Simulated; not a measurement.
A made-up structure of C3H4N (charge -1), closed shell:

C1  (-1.042, 1.351, -0.232)
C2  (-0.230, 0.706, 0.143)
C3  (0.487, -0.036, 0.613)
N4  (0.346, -1.233, 0.026)
H5  (-0.696, 1.901, -1.091)
H6  (1.187, 0.208, 1.507)
H7  (-0.683, -1.614, 0.063)
H8  (0.631, -1.284, -1.030)
(Å)

It is relaxed with PBE-D4/def2-SVPD and then PBE0-D4/def2-TZVPD. Atoms count as bonded within 1.22 times the sum of their covalent radii (H–H: 0.88 Å). The end point is not checked to be a true minimum.

(1) Does its bonding change? (Judge from chemistry; the calculation decides.)

Results:

(1) Computed: No: no bond forms or breaks.

Where it ends: The first stage lowers the energy by 5.27 eV in 12 steps. It ends as C₃H₄N ([CH][C][CH][NH2]), total charge -1:
| atom | x (Å) | y (Å) | z (Å) |
| --- | --- | --- | --- |
| C1 | -1.1461 | 1.7137 | -0.3186 |
| C2 | -0.2914 | 0.8511 | 0.0871 |
| C3 | 0.4850 | -0.1217 | 0.5872 |
| N4 | 0.4592 | -1.4961 | 0.1053 |
| H5 | -0.8864 | 2.3773 | -1.1492 |
| H6 | 1.1531 | 0.0548 | 1.4263 |
| H7 | -0.4930 | -1.8507 | 0.1376 |
| H8 | 0.7196 | -1.5283 | -0.8756 |

Labels in which every atom is bracketed show which atoms are joined, not bond orders.

For scale, one of the runs: PBE0-D4/def2-TZVPD relaxation, 184 basis functions, launched by `dft run in.yaml --threads 2 --pin off --events-out ev --progress --plain --max-ram 4352MiB`. The run took about 50 s on 2 CPU threads of an Arm Neoverse V2 (shared host).
